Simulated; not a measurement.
Job for the program: U-CCSD(T)/cc-pV(T+d)Z on SiH4 (SMILES [SiH4]), a point of a bond scan (R = 2.590 Å). Files ending in .json are basis or fitting sets from the Basis Set Exchange.

Input:
```yaml
crystal:
  periodic: [false, false, false]
  atoms:
    - {symbol: Si, position_ang: [0.00000000, -0.00000000, -0.00000000]}
    - {symbol: H, position_ang: [-0.32137128, -2.00611054, -1.60712335]}
    - {symbol: H, position_ang: [-0.73864197, 1.17247397, -0.52050995]}
    - {symbol: H, position_ang: [1.44017280, 0.32787109, 0.09808491]}
    - {symbol: H, position_ang: [-0.51789009, -0.35399618, 1.34078124]}
basis:
  gaussian:
    orbitals: cc-pV_T+d_Z.json
correlation: {method: ccsd_t, electrons: outside_noble_gas}
scf: {omitted_lower_state_checks: [cluster_reference]}
magnetization: {spin_polarized: true, initial_magnetization: 0}
```

The head of its log:

```
WARN dft: RAYON_NUM_THREADS=1 ignored (pool sized by the plan → 1); use --threads N
Functional definition: HF
these checks for a lower state are left out or cut short: cluster_reference
integrals: 0.15 GiB planned
534 factors; integrals over basis functions are off by at most 9.9e-4 eV
mean field: 0.16 GiB planned
mean field evaluation 1: about -7921.5030 eV, gradient 7.5e0 eV
mean field evaluation 2: about -7921.4992 eV, gradient 7.5e0 eV
mean field evaluation 4: about -7922.1722 eV, gradient 6.2e-1 eV
mean field evaluation 8: about -7922.1748 eV, gradient 4.1e-4 eV
mean field evaluation 16: about -7922.7671 eV, gradient 5.8e-3 eV
mean field evaluation 32: about -7917.5452 eV, gradient 1.2e1 eV
mean field -7922.76706986 eV, -291.1563195731 hartree, gradient 2.0e-6 eV, S^2 0.678990; 4 other end points of the search recorded, 0 dependent functions left out
5 core orbitals not correlated
reference -7922.76706986 eV, -291.1563195731 hartree; 4, 4 occupied and 86, 86 virtual orbitals, 534 factors
```

**Question.** Give the final energy of this run.

**Answer.** -291.3305 hartree (reference determinant -291.1563, T1 diagnostic 0.094). Its determinant has ⟨S²⟩ = 0.68, a mixture of spin states.
